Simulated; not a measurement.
Input (r2SCAN/def2-TZVPD):

Input:
```yaml
crystal:
  periodic: [false, false, false]
  atoms:
    - {symbol: O, position_ang: [-0.00000000, -0.00000000, -0.11563587]}
    - {symbol: H, position_ang: [0.00000000, 0.00000000, 0.92508692]}
basis:
  gaussian:
    orbitals: def2-TZVPD
hamiltonian:
  xc: {name: r2SCAN}
total_charge: 1
magnetization: {spin_polarized: true, initial_magnetization: 2}
output: {forces: true}
```

End of the output:

```
integrals: 0.00 GiB planned
235 factors; their error is unknown
mean field: 0.10 GiB planned
mean field evaluation 1: about -2044.2414 eV, gradient 3.3e1 eV
mean field evaluation 2: about -2044.4858 eV, gradient 3.1e1 eV
mean field evaluation 4: about -2047.7011 eV, gradient 3.0e-1 eV
mean field evaluation 8: about -2047.6978 eV, gradient 1.5e-3 eV
mean field -2047.69779469 eV, -75.2515059755 hartree, gradient 1.6e-5 eV, S^2 2.007625; 0 other end points of the search recorded, 0 dependent functions left out
the calculation of the forces begins
reference -2047.69779877 eV, -75.2515061254 hartree; 5, 3 occupied and 44, 46 virtual orbitals, 235 factors
Total energy: -2047.69779877 eV, -75.2515061254 hartree
Atom 0 at    -0.000000    -0.000000    -0.115636 Å, force     0.000000     0.000000     0.081548 eV/Å
Atom 1 at     0.000000     0.000000     0.925087 Å, force    -0.000000    -0.000000    -0.081548 eV/Å
Dipole moment:     0.000000     0.000000     0.419409 e Å
```
